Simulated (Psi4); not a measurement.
**wB97X/def2-SVP run of CH8Si2 (SMILES [SiH3]C[SiH3])**

Aim: the energy change on altering one bond length of CH8Si2 at wB97X/def2-SVP, from 2 runs. 

The calculation is run with Psi4 1.11.

**1. The molecule**

The species is CH8Si2 (11 atoms), meant as a singlet with charge 0. SMILES: `[SiH3]C[SiH3]`. The shape is that of a PBE0-D4/def2-TZVP optimisation.

Bond lengths: Si1–C2 1.872 Å, C2–Si3 1.872 Å, Si1–H4 1.488 Å, Si1–H5 1.487 Å, Si1–H6 1.487 Å, C2–H7 1.095 Å, C2–H8 1.095 Å, Si3–H9 1.487 Å, Si3–H10 1.487 Å, Si3–H11 1.488 Å. Some angles: Si1–C2–Si3 114.4°, Si1–C2–H7 108.8°, Si1–C2–H8 108.8°, Si3–C2–H7 108.8°, Si3–C2–H8 108.8°, C2–Si1–H4 111.1°, C2–Si1–H5 110.2°, C2–Si1–H6 110.2°, C2–Si3–H9 110.2°, C2–Si3–H10 110.2°.

**2. A single-point energy at wB97X/def2-SVP**

job.in reads:

```
memory 2200 mb

molecule mol {
  Si    -1.158980     1.034720    -0.344660
  C     -0.286340    -0.621440    -0.365590
  Si     1.335180    -0.652340     0.569590
  H     -2.435800     0.976800    -1.106490
  H     -0.293510     2.078920    -0.955560
  H     -1.463790     1.436810     1.054620
  H     -0.954100    -1.377620     0.060730
  H     -0.099440    -0.908830    -1.405770
  H      1.110650    -0.304370     1.998260
  H      2.282060     0.336720    -0.011600
  H      1.964060    -1.999380     0.506460
  symmetry c1
  no_reorient
  no_com
}

set {
  puream               true
  e_convergence        1e-09
  d_convergence        1e-08
  scf_type             pk
  dft_radial_points    99
  dft_spherical_points 590
}

E, wfn = energy('wb97x/def2-SVP', return_wfn=True)
oeprop(wfn, 'DIPOLE', 'MAYER_INDICES', 'MULLIKEN_CHARGES')
```

The run is started by

```
$ psi4 -i job.in -o job.out -n 1
```

job.out:

```text
[...]
  Running in c1 symmetry.
[...]
  Nuclear repulsion =  151.529950661497395
[...]
  Multiplicity = 1
[...]
  Nalpha       = 21
  Nbeta        = 21
[...]
    Number of basis functions: 90
[...]
   @RKS iter   1:  -621.56300514442069   -5.37092e-01   4.62918e-03 ADIIS/DIIS
[...]
   @RKS iter  10:  -621.66368986543796   -4.88853e-12   2.71640e-09 DIIS
[...]
    Orbital Energies [Eh]
    ---------------------
    Doubly Occupied:
       1A    -66.111562     2A    -66.111527     3A    -10.264558
       4A     -5.381963     5A     -5.381929     6A     -3.741127
       7A     -3.741116     8A     -3.741116     9A     -3.741106
      10A     -3.740988    11A     -3.740945    12A     -0.837045
      13A     -0.657411    14A     -0.635340    15A     -0.543038
      16A     -0.489122    17A     -0.452521    18A     -0.441207
      19A     -0.438518    20A     -0.425672    21A     -0.410562
[...]
  @RKS Final Energy:  -621.66368986543796
   => Energetics <=
    Nuclear Repulsion Energy =            151.5299506614973950
    One-Electron Energy =               -1159.4250818796413114
    Two-Electron Energy =                 423.1765226819811687
    DFT Exchange-Correlation Energy =     -36.9450813292752329
    Empirical Dispersion Energy =           0.0000000000000000
    VV10 Nonlocal Energy =                  0.0000000000000000
    Total Energy =                       -621.6636898654379593
[...]
 Multipole Moments:
 ------------------------------------------------------------------------------------
     Multipole            Electronic (a.u.)      Nuclear  (a.u.)        Total (a.u.)
 ------------------------------------------------------------------------------------
 L = 1.  Multiply by 2.5417464519 to convert [e a0] to [Debye]
 Dipole X            :         -1.7452396            1.6230669           -0.1221727
 Dipole Y            :         -3.7871224            3.5219393           -0.2651832
 Dipole Z            :         -2.2273639            2.0713855           -0.1559784
 Magnitude           :                                                    0.3310250
[...]
  Mulliken Charges: (a.u.)
   Center  Symbol    Alpha    Beta     Spin     Total
       1    SI     6.79582  6.79582  0.00000  0.40835
       2     C     3.25270  3.25270  0.00000 -0.50541
       3    SI     6.79582  6.79582  0.00000  0.40835
       4     H     0.54084  0.54084  0.00000 -0.08168
       5     H     0.54104  0.54104  0.00000 -0.08208
       6     H     0.54105  0.54105  0.00000 -0.08209
       7     H     0.45490  0.45490  0.00000  0.09021
       8     H     0.45489  0.45489  0.00000  0.09021
       9     H     0.54105  0.54105  0.00000 -0.08209
      10     H     0.54104  0.54104  0.00000 -0.08208
      11     H     0.54084  0.54084  0.00000 -0.08168
[...]
```

Run time: 23 s. Hardware: 1 thread of Intel Xeon Platinum 8488C (Sapphire Rapids), shared host; peak memory 1.1 GiB.

**3. The distorted shape**

job.dat reads:

```
memory 2200 MB

molecule {
  0 1
  Si    -1.49895911     1.04354834    -3.82435592
  C      0.15009150    -2.08614048    -3.86390789
  Si     3.21432020    -2.14453302    -2.09667381
  H     -3.91179922     0.93409540    -5.26400597
  H      0.13654216     3.01680036    -4.97878961
  H     -2.76616220     2.71517739     1.99294297
  H     -1.11179202    -3.51511358    -3.05827985
  H      0.50328131    -2.62922887    -5.82956321
  H      2.79002000    -1.48696502     0.60312121
  H      5.00366408    -0.27548049    -3.19496374
  H      4.40273117    -4.69006969    -2.21597222
  units au
  symmetry c1
  no_reorient
  no_com
}

set basis def2-SVP
set reference rks
set puream true
set e_convergence 1e-09
set d_convergence 1e-08
set scf_type pk
set dft_radial_points 99
set dft_spherical_points 590

energy_value, wavefunction = energy("wb97x", return_wfn=True)
oeprop(wavefunction, "WIBERG_LOWDIN_INDICES", "LOWDIN_CHARGES", "DIPOLE")
print_variables()
```

The run is started by

```
$ psi4 -n 1 job.dat job.out
```

job.out:

```text
[...]
  Running in c1 symmetry.
[...]
  Nuclear repulsion =  147.566941829163881
[...]
  Multiplicity = 1
[...]
  Nalpha       = 21
  Nbeta        = 21
[...]
    Number of basis functions: 90
[...]
   @RKS iter   1:  -621.36006751028128   -5.97697e-01   4.81347e-03 ADIIS/DIIS
[...]
   @RKS iter  11:  -621.48307001742171   -1.20508e-11   5.79216e-09 DIIS
[...]
    Orbital Energies [Eh]
    ---------------------
    Doubly Occupied:
       1A    -66.178951     2A    -66.121857     3A    -10.289385
       4A     -5.443331     5A     -5.392480     6A     -3.805799
       7A     -3.801038     8A     -3.800876     9A     -3.751786
      10A     -3.751572    11A     -3.751391    12A     -0.859320
      13A     -0.668625    14A     -0.644049    15A     -0.560679
      16A     -0.511083    17A     -0.473872    18A     -0.448565
      19A     -0.445378    20A     -0.431781    21A     -0.300032
[...]
  @RKS Final Energy:  -621.48307001742171
   => Energetics <=
    Nuclear Repulsion Energy =            147.5669418291638806
    One-Electron Energy =               -1150.4088030870484545
    Two-Electron Energy =                 418.1741064781436990
    DFT Exchange-Correlation Energy =     -36.8153152376808350
    Empirical Dispersion Energy =           0.0000000000000000
    VV10 Nonlocal Energy =                  0.0000000000000000
    Total Energy =                       -621.4830700174217100
[...]
 Multipole Moments:
 ------------------------------------------------------------------------------------
     Multipole            Electronic (a.u.)      Nuclear  (a.u.)        Total (a.u.)
 ------------------------------------------------------------------------------------
 L = 1.  Multiply by 2.5417464519 to convert [e a0] to [Debye]
 Dipole X            :        -29.7196939           29.9620895            0.2423957
 Dipole Y            :         33.1561472          -33.8614129           -0.7052657
 Dipole Z            :        126.7537134         -128.0233740           -1.2696606
 Magnitude           :                                                    1.4724786
[...]
```

Wall time 24 s (1 thread of Intel Xeon Platinum 8488C (Sapphire Rapids), shared host); peak memory 1.1 GiB.

**4. What came out**

At wB97X/def2-SVP:

| quantity | value |
| --- | --- |
| first shape: total energy | -621.66369 Eh |
| first shape: dipole moment | 0.84 D |
| first shape: HOMO energy | -11.17 eV |
| first shape: LUMO energy | 2.72 eV |
| first shape: HOMO–LUMO gap | 13.89 eV |
| distorted shape: total energy | -621.48307 Eh |
| distorted shape: dipole moment | 3.74 D |
| distorted shape: HOMO energy | -8.16 eV |
| distorted shape: LUMO energy | -1.63 eV |
| distorted shape: HOMO–LUMO gap | 6.53 eV |
| energy change with the Si1–H6 bond stretched from 1.487 to 3.272 Å | 4.915 eV |

With the Si1–H6 bond stretched from 1.487 to 3.272 Å the energy rises by 4.91 eV (474 kJ/mol). The first shape isn't relaxed at this level, so the change isn't measured from a minimum. A restricted reference can't describe the breaking bond well at this length.
